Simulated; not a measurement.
The first iterations of a band of AlH3O + H2 (7 atoms, charge 0, multiplicity 1).

Level of theory: RKS B3LYP-D4/def2-SVP.

```yaml
movable_images: 7
climbing_image: yes
spring: 5.0 eV/Å²
optimiser: quadratic models (default)
start_path: through a guess of the saddle point
force_threshold: 0.05 eV/Å
iteration_limit: 60
end_points: relaxed
```

Initial state:

```xyz
7
Properties=species:S:1:pos:R:3
Al -0.052 -0.162 0.197
O -0.070 -0.622 1.846
H -0.855 -0.744 2.387
H 1.372 -0.123 -0.478
H -1.408 0.088 -0.583
H 0.107 2.347 0.540
H 0.145 2.064 1.247
```

Final state:

```xyz
7
Properties=species:S:1:pos:R:3
Al 0.026 0.482 -0.150
O -0.034 0.145 1.864
H -0.826 -0.328 2.161
H 1.358 -0.262 -0.604
H -1.379 -0.218 -0.469
H 0.054 2.081 -0.049
H 0.040 0.947 2.404
```

| iteration | highest image above the first end (eV) | largest band force component (eV/Å) |
| --- | --- | --- |
| 1 | 1.665 | 2.783 |
| 2 | 0.970 | 1.796 |
| 3 | 0.932 | 1.314 |

Task: Does the band converge within its limit, and where does its top end?

Result: The forces met the threshold. It ended after 9 iterations with the highest image 0.921 eV above the first end. A vibrational analysis at the climbing image gives one clearly imaginary mode, 1249i cm⁻¹: a first-order saddle point. The orbitals stay closed-shell, which can raise the energy where a bond breaks towards radicals; this wasn't checked here.

Time of the run: 2.2 min on 1 thread of Arm Neoverse N1, on a shared host, peak memory 0.11 GiB.
